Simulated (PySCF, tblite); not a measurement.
# C₃H₈Si: metal-cation adducts, part 2 of 3

tblite 0.8.0 and PySCF 2.14.0. Atoms count from 0.

## Step 8: Relaxing the molecule at PBE0-D3(BJ)/def2-SVP

This step treats C3H8CsSi+, `C=CC[SiH3].[Cs+]`.

What the job is given:

```
{"job": {"xc": "PBE0", "basis": "def2-SVP", "d3": "d3bj", "grid": 1, "kind": "geom"}, "charge": 1, "multiplicity": 1}
C      1.448369    -1.369159     0.552353
C      1.087773    -0.075995     0.500308
C      0.259070     0.517446    -0.553795
Si    -1.598975     0.525180     0.030162
H      1.857920    -1.798718     1.456392
H      1.101331    -2.055657    -0.212073
H      1.279014     0.557220     1.364781
H      0.321631    -0.052982    -1.482483
H      0.537954     1.550925    -0.749736
H     -1.947957    -0.876894     0.251348
H     -2.348553     1.143182    -1.058000
H     -1.650967     1.302489     1.265985
Cs     4.475711    -0.727025    -0.731190
```

The log of the run:

```text
step   0  E = -428.15944762  max force = 0.022440
step   1  E = -428.16293254  max force = 0.004731
step   2  E = -428.16311370  max force = 0.001334
step   3  E = -428.16319415  max force = 0.001555
step   4  E = -428.16330478  max force = 0.001209
step   5  E = -428.16333862  max force = 0.000473
step   6  E = -428.16331627  max force = 0.001674
step   7  E = -428.16334464  max force = 0.000287
optimisation converged
```

Run time: 51 s. Hardware: 1 thread of Arm Neoverse V1, shared host; peak memory 0.54 GiB.

Step by step:

```
step  energy from step 0 (eV)  largest force component (eV/Å)
   0                   0.0000                          1.1539
   1                  -0.0948                          0.2433
   2                  -0.0998                          0.0686
   3                  -0.1019                          0.0800
   4                  -0.1050                          0.0622
   5                  -0.1059                          0.0243
   6                  -0.1053                          0.0861
   7                  -0.1060                          0.0148
```

Distances of close pairs at the start and the end, largest changes first:

| bond | before (Å) | after (Å) | change (Å) |
| --- | --- | --- | --- |
| C2–Cs12 | 4.400 | 3.844 | -0.556 |
| C1–Cs12 | 3.663 | 3.513 | -0.150 |
| C0–Cs12 | 3.350 | 3.499 | +0.148 |
| Si3–H10 | 1.459 | 1.491 | +0.032 |
| Si3–H11 | 1.461 | 1.491 | +0.030 |
| C2–Si3 | 1.948 | 1.919 | -0.029 |
| Si3–H9 | 1.462 | 1.490 | +0.028 |
| C1–C2 | 1.466 | 1.489 | +0.023 |

The end geometry stands in the next job.

| at the end point | value |
| --- | --- |
| point group (found at 0.08 Å tolerance) | C1 |
| rotational constants (GHz, main isotopes) | 5.394, 0.493, 0.462 |

## Step 9: Single point (C3H8CsSi+): wB97X-D3(BJ)/def2-TZVP

Geometry: PBE0-D3(BJ)/def2-SVP.

What the job is given:

```
{"job": {"kind": "sp", "xc": "wB97X", "basis": "def2-TZVP", "d3": "d3bj", "grid": 2}, "charge": 1, "multiplicity": 1}
C      1.516625    -1.468805     0.683648
C      1.070342    -0.204103     0.634595
C      0.295541     0.408358    -0.479609
Si    -1.569893     0.532571    -0.046759
H      1.996492    -1.866310     1.582428
H      1.335337    -2.172874    -0.138381
H      1.220098     0.431447     1.518865
H      0.365067    -0.180407    -1.411170
H      0.620077     1.443552    -0.689706
H     -2.107008    -0.848037     0.109976
H     -2.257809     1.250549    -1.157164
H     -1.704381     1.291799     1.229359
Cs     4.048670     0.023847    -1.213892
```

The log of the run:

```text
coarse grid: 50592 points
cycle   1  E = -428.7500367918  dE = -2.989e+00  |g| = 3.287e-01  |ddm| = 3.079e+00
cycle   2  E = -428.7756655764  dE = -2.563e-02  |g| = 1.322e-01  |ddm| = 5.679e-01
cycle   3  E = -428.7794160850  dE = -3.751e-03  |g| = 5.196e-02  |ddm| = 1.464e-01
cycle   4  E = -428.7800882617  dE = -6.722e-04  |g| = 1.475e-02  |ddm| = 5.279e-02
cycle   5  E = -428.7801427704  dE = -5.451e-05  |g| = 3.897e-03  |ddm| = 1.467e-02
cycle   6  E = -428.7801493299  dE = -6.560e-06  |g| = 1.186e-03  |ddm| = 7.662e-03
final grid: 103936 points
cycle   7  E = -428.7801776549  dE = -4.973e-07  |g| = 8.783e-04  |ddm| = 3.777e-03
cycle   8  E = -428.7801777297  dE = -7.483e-08  |g| = 8.407e-04  |ddm| = 1.408e-03
cycle   9  E = -428.7801778964  dE = -1.667e-07  |g| = 8.252e-05  |ddm| = 5.511e-04
cycle  10  E = -428.7801779012  dE = -4.769e-09  |g| = 5.366e-05  |ddm| = 2.211e-04
converged SCF energy = -428.7801779012
```

Run time: 12 s. Hardware: 1 thread of Arm Neoverse V1, shared host; peak memory 0.95 GiB.

## Step 10: Single point (Cs+): wB97X-D3(BJ)/def2-TZVP

Geometry: atom.

What the job is given:

```
{"job": {"kind": "sp", "xc": "wB97X", "basis": "def2-TZVP", "d3": "d3bj", "grid": 2}, "charge": 1, "multiplicity": 1}
Cs     0.000000     0.000000     0.000000
```

The log of the run:

```text
coarse grid: 8864 points
cycle   1  E = -20.0151572648  dE = -3.221e+00  |g| = 1.939e-01  |ddm| = 1.752e+00
cycle   2  E = -20.0203455839  dE = -5.188e-03  |g| = 9.600e-03  |ddm| = 3.089e-01
cycle   3  E = -20.0203618855  dE = -1.630e-05  |g| = 7.616e-04  |ddm| = 3.305e-02
cycle   4  E = -20.0203621460  dE = -2.605e-07  |g| = 1.088e-04  |ddm| = 3.102e-03
final grid: 15416 points
cycle   5  E = -20.0203699919  dE = -1.931e-09  |g| = 1.116e-05  |ddm| = 2.479e-04
converged SCF energy = -20.0203699919
```

Run time: 0.15 s. Hardware: 1 thread of Arm Neoverse V1, shared host.

## Step 11: Relaxing the molecule with GFN2-xTB

This step treats C₃H₈GaSi+, `C=CC[SiH3].[Ga+]`.

What the job is given:

```
{"job": {"kind": "relax", "xc": "GFN2-xTB", "basis": "xTB"}, "charge": 1, "multiplicity": 1}
C      1.618200    -1.255100     0.438900
C      1.027400    -0.030800     0.464200
C      0.131500     0.519200    -0.536900
Si    -1.688700     0.555600     0.031900
H      2.242000    -1.608800     1.263700
H      1.430900    -1.927800    -0.410100
H      1.230500     0.602000     1.350400
H      0.167900    -0.043300    -1.472300
H      0.394000     1.561300    -0.787400
H     -2.174300    -0.859000     0.279900
H     -2.566700     1.195800    -0.974700
H     -1.807100     1.291400     1.337000
Ga     3.431100    -0.909600    -0.371000
```

The log of the run:

```text
step      E/eV     max force
  0    -353.23587    3.577
  1    -353.52655    2.768
  2    -353.88026    1.460
  3    -354.02193    1.002
  4    -354.15357    0.968
  5    -354.20583    0.578
  6    -354.22264    0.384
  7    -354.23198    0.247
  8    -354.23831    0.216
  9    -354.24277    0.160
 10    -354.24480    0.094
 11    -354.24571    0.071
 12    -354.24644    0.093
 13    -354.24755    0.105
 14    -354.24876    0.095
 15    -354.25005    0.122
 16    -354.25143    0.123
 17    -354.25305    0.096
 18    -354.25473    0.097
 19    -354.25608    0.097
 20    -354.25703    0.096
 21    -354.25789    0.094
 22    -354.25905    0.123
 23    -354.26084    0.179
 24    -354.26346    0.235
 25    -354.26673    0.217
 26    -354.27007    0.173
 27    -354.27306    0.121
 28    -354.27583    0.139
 29    -354.27888    0.190
 30    -354.28247    0.195
 31    -354.28635    0.167
 32    -354.28984    0.157
 33    -354.29320    0.147
 34    -354.29709    0.160
 35    -354.30124    0.162
 36    -354.30499    0.171
 37    -354.30813    0.137
 38    -354.31032    0.131
 39    -354.31152    0.158
 40    -354.31315    0.079
 41    -354.31455    0.080
 42    -354.31572    0.110
 43    -354.31771    0.145
 44    -354.31986    0.139
 45    -354.32227    0.113
 46    -354.32454    0.133
 47    -354.32697    0.120
 48    -354.32918    0.104
 49    -354.33074    0.085
 50    -354.33188    0.077
 51    -354.33306    0.089
 52    -354.33439    0.092
 53    -354.33565    0.069
 54    -354.33638    0.049
 55    -354.33668    0.049
 56    -354.33690    0.046
 57    -354.33720    0.040
 58    -354.33750    0.040
 59    -354.33775    0.037
 60    -354.33798    0.048
 61    -354.33830    0.060
 62    -354.33884    0.073
 63    -354.33961    0.066
 64    -354.34030    0.045
 65    -354.34066    0.049
 66    -354.34085    0.049
 67    -354.34107    0.040
 68    -354.34135    0.032
 69    -354.34162    0.046
 70    -354.34184    0.049
 71    -354.34205    0.041
 72    -354.34231    0.029
 73    -354.34260    0.028
 74    -354.34280    0.035
 75    -354.34293    0.036
 76    -354.34308    0.031
 77    -354.34330    0.034
 78    -354.34360    0.033
 79    -354.34382    0.025
 80    -354.34392    0.024
 81    -354.34400    0.022
 82    -354.34412    0.025
 83    -354.34432    0.031
 84    -354.34455    0.034
 85    -354.34472    0.027
 86    -354.34481    0.024
 87    -354.34490    0.022
 88    -354.34505    0.034
 89    -354.34529    0.043
 90    -354.34552    0.034
 91    -354.34563    0.019
 92    -354.34567    0.016
 93    -354.34570    0.014
 94    -354.34574    0.019
 95    -354.34581    0.021
 96    -354.34586    0.014
 97    -354.34588    0.006
```

Along the way: (not every step is listed)

```csv
step,energy from step 0 (eV),largest force (eV/Å)
0,0.0000,3.5774
1,-0.2907,2.7677
2,-0.6444,1.4601
3,-0.7861,1.0019
4,-0.9177,0.9675
5,-0.9700,0.5777
6,-0.9868,0.3841
7,-0.9961,0.2467
8,-1.0024,0.2164
16,-1.0156,0.1226
24,-1.0276,0.2350
32,-1.0540,0.1572
40,-1.0773,0.0793
48,-1.0933,0.1039
56,-1.1010,0.0465
64,-1.1044,0.0447
72,-1.1064,0.0289
80,-1.1081,0.0243
88,-1.1092,0.0336
92,-1.1098,0.0163
93,-1.1098,0.0145
94,-1.1099,0.0189
95,-1.1099,0.0207
96,-1.1100,0.0140
97,-1.1100,0.0064
```

Close pairs (by a distance rule), those that changed most:

```
   bond  before (Å)  after (Å)  change (Å)
C0–Ga12       2.015      2.765      +0.749
 Si3–H9       1.516      1.460      -0.056
 C2–Si3       1.907      1.959      +0.051
Si3–H11       1.503      1.460      -0.043
  C1–H6       1.108      1.084      -0.024
Si3–H10       1.481      1.459      -0.022
  C1–C2       1.452      1.472      +0.020
  C0–C1       1.360      1.345      -0.015
```

The next job starts from the end point, and lists it.

## Step 12: Infrared spectrum with GFN2-xTB

What the job is given:

```
{"job": {"kind": "ir", "xc": "GFN2-xTB", "basis": "xTB"}, "charge": 1, "multiplicity": 1}
C      1.512374    -1.358585     0.661224
C      1.009492    -0.111867     0.632925
C      0.247988     0.454651    -0.491708
Si    -1.647657     0.549008    -0.007705
H      1.958380    -1.767843     1.554647
H      1.280856    -2.064912    -0.132552
H      1.120785     0.527994     1.500319
H      0.324181    -0.167425    -1.392560
H      0.564847     1.478228    -0.714743
H     -2.044167    -0.839307     0.206645
H     -2.288289     1.176503    -1.158366
H     -1.698902     1.357652     1.206271
Ga     3.096667    -0.143174    -1.250821
```

The log of the run:

```text
mode    cm-1     km/mol
  1      63.3      0.28
  2      85.2      1.08
  3     118.2      4.57
  4     123.3      0.41
  5     176.1     42.58
  6     273.8      2.71
  7     418.0      5.90
  8     524.8     35.91
  9     535.7     38.07
 10     575.0    105.58
 11     712.6     89.89
 12     736.2    119.25
 13     745.8    152.13
 14     771.2    394.77
 15     814.1     84.99
 16     855.1     70.18
 17     936.8     28.39
 18     996.1     27.33
 19    1041.4      8.95
 20    1104.0    166.25
 21    1173.5     16.96
 22    1264.7      1.48
 23    1367.7     13.02
 24    1420.1      4.46
 25    1607.1     96.27
 26    2311.3     34.42
 27    2320.6    284.99
 28    2326.2    277.49
 29    2884.3     40.23
 30    2919.5     18.34
 31    2979.3     21.23
 32    3043.9      5.29
 33    3093.9      2.03
ZPE 241.160  H(298)-E 265.793  G(298)-E 152.802 kJ/mol  S 378.97 J/(mol K)
```

Which atoms move in the most intense modes:

| cm⁻¹ | km/mol | atoms |
| --- | --- | --- |
| 575 | 105.6 | C2 21 %, Si3 20 %, H4 19 %, H5 16 % |
| 736 | 119.2 | H10 56 %, H9 22 %, H11 16 % |
| 746 | 152.1 | H11 47 %, H9 45 % |
| 771 | 394.8 | H11 32 %, H9 31 %, H10 29 % |
| 1104 | 166.2 | H7 38 %, C2 28 %, H8 24 % |
| 1607 | 96.3 | C1 49 %, C0 38 % |
| 2321 | 285.0 | H11 49 %, H9 47 % |
| 2326 | 277.5 | H10 78 %, H9 10 % |

## Step 13: Geometry optimisation at PBE0-D3(BJ)/def2-SVP

This step treats C₃H₈GaSi+, `C=CC[SiH3].[Ga+]`.

Settings changed since step 12:

```diff
@@ -1,2 +1,2 @@
-{"job": {"kind": "ir", "xc": "GFN2-xTB", "basis": "xTB"}, "charge": 1, "multiplicity": 1}
+{"job": {"xc": "PBE0", "basis": "def2-SVP", "d3": "d3bj", "grid": 1, "kind": "geom"}, "charge": 1, "multiplicity": 1}
 C      1.512374    -1.358585     0.661224
```

The log of the run:

```text
step   0  E = -2332.27514263  max force = 0.017626
step   1  E = -2332.27853619  max force = 0.003402
step   2  E = -2332.27874637  max force = 0.001163
step   3  E = -2332.27876665  max force = 0.003316
step   4  E = -2332.27884498  max force = 0.001801
step   5  E = -2332.27887304  max force = 0.000976
step   6  E = -2332.27889537  max force = 0.000741
step   7  E = -2332.27890791  max force = 0.000539
step   8  E = -2332.27891576  max force = 0.000419
optimisation converged
```

It took 70 s on 1 thread of Arm Neoverse V1, shared host; peak memory 0.52 GiB.

The steps of the relaxation:

| step | energy from step 0 (eV) | largest force component (eV/Å) |
| --- | --- | --- |
| 0 | 0.0000 | 0.9064 |
| 1 | -0.0923 | 0.1749 |
| 2 | -0.0981 | 0.0598 |
| 3 | -0.0986 | 0.1705 |
| 4 | -0.1007 | 0.0926 |
| 5 | -0.1015 | 0.0502 |
| 6 | -0.1021 | 0.0381 |
| 7 | -0.1025 | 0.0277 |
| 8 | -0.1027 | 0.0215 |

Close pairs (by a distance rule), those that changed most:

| bond | before (Å) | after (Å) | change (Å) |
| --- | --- | --- | --- |
| Si3–H11 | 1.460 | 1.488 | +0.028 |
| Si3–H9 | 1.460 | 1.487 | +0.028 |
| Si3–H10 | 1.459 | 1.486 | +0.027 |
| C2–Si3 | 1.959 | 1.944 | -0.015 |
| C1–H6 | 1.084 | 1.098 | +0.015 |
| C0–H4 | 1.079 | 1.094 | +0.015 |
| C0–H5 | 1.087 | 1.100 | +0.013 |
| C0–C1 | 1.345 | 1.356 | +0.012 |

The end geometry stands in the next job.

| at the end point | value |
| --- | --- |
| point group (found at 0.08 Å tolerance) | C1 |
| rotational constants (GHz, main isotopes) | 6.044, 0.895, 0.813 |

## Step 14: Single point (C₃H₈GaSi+): wB97X-D3(BJ)/def2-TZVP

Geometry: PBE0-D3(BJ)/def2-SVP.

What the job is given:

```
{"job": {"kind": "sp", "xc": "wB97X", "basis": "def2-TZVP", "d3": "d3bj", "grid": 2}, "charge": 1, "multiplicity": 1}
C      1.542942    -1.371756     0.668309
C      1.004169    -0.126994     0.651695
C      0.254791     0.471703    -0.468943
Si    -1.649511     0.537255    -0.084044
H      2.041174    -1.768459     1.557622
H      1.359763    -2.080215    -0.153165
H      1.137197     0.503495     1.541196
H      0.329722    -0.098038    -1.414717
H      0.527618     1.529152    -0.641643
H     -2.108917    -0.870116     0.058477
H     -2.281767     1.223515    -1.240958
H     -1.815787     1.301197     1.181463
Ga     3.098978    -0.160294    -1.044015
```

The log of the run:

```text
coarse grid: 49144 points
cycle   1  E = -2333.2664309371  dE = -8.392e-02  |g| = 6.314e-01  |ddm| = 2.483e+00
cycle   2  E = -2333.2907529056  dE = -2.432e-02  |g| = 6.681e-01  |ddm| = 9.529e-01
cycle   3  E = -2333.3229848399  dE = -3.223e-02  |g| = 3.563e-02  |ddm| = 3.092e-01
cycle   4  E = -2333.3235209924  dE = -5.362e-04  |g| = 1.376e-02  |ddm| = 9.506e-02
cycle   5  E = -2333.3235739367  dE = -5.294e-05  |g| = 3.426e-03  |ddm| = 2.631e-02
cycle   6  E = -2333.3235780752  dE = -4.139e-06  |g| = 1.462e-03  |ddm| = 6.319e-03
final grid: 101816 points
cycle   7  E = -2333.3235800598  dE = -3.823e-07  |g| = 1.241e-03  |ddm| = 2.878e-03
cycle   8  E = -2333.3235801211  dE = -6.129e-08  |g| = 1.258e-03  |ddm| = 1.519e-03
cycle   9  E = -2333.3235804748  dE = -3.537e-07  |g| = 8.955e-05  |ddm| = 7.566e-04
cycle  10  E = -2333.3235804808  dE = -6.053e-09  |g| = 5.574e-05  |ddm| = 2.041e-04
converged SCF energy = -2333.3235804808
```

Run time: 16 s. Hardware: 1 thread of Arm Neoverse V1, shared host; peak memory 1.1 GiB.

## Step 15: Single point (Ga+): wB97X-D3(BJ)/def2-TZVP

Geometry: atom.

What the job is given:

```
{"job": {"kind": "sp", "xc": "wB97X", "basis": "def2-TZVP", "d3": "d3bj", "grid": 2}, "charge": 1, "multiplicity": 1}
Ga     0.000000     0.000000     0.000000
```

The log of the run:

```text
coarse grid: 7416 points
cycle   1  E = -1924.5012620522  dE = -3.627e-01  |g| = 5.908e-01  |ddm| = 5.906e-01
cycle   2  E = -1924.5050399864  dE = -3.778e-03  |g| = 6.676e-01  |ddm| = 7.542e-01
cycle   3  E = -1924.5351962299  dE = -3.016e-02  |g| = 2.541e-02  |ddm| = 2.317e-01
cycle   4  E = -1924.5353574479  dE = -1.612e-04  |g| = 5.337e-03  |ddm| = 7.023e-02
cycle   5  E = -1924.5353635992  dE = -6.151e-06  |g| = 2.123e-04  |ddm| = 1.671e-02
final grid: 13296 points
cycle   6  E = -1924.5353591423  dE = -1.836e-08  |g| = 7.789e-05  |ddm| = 7.063e-04
cycle   7  E = -1924.5353591434  dE = -1.041e-09  |g| = 8.422e-05  |ddm| = 1.702e-04
converged SCF energy = -1924.5353591434
```

Run time: 0.29 s. Hardware: 1 thread of Arm Neoverse V1, shared host.

(Continued in part 3 of 3.)
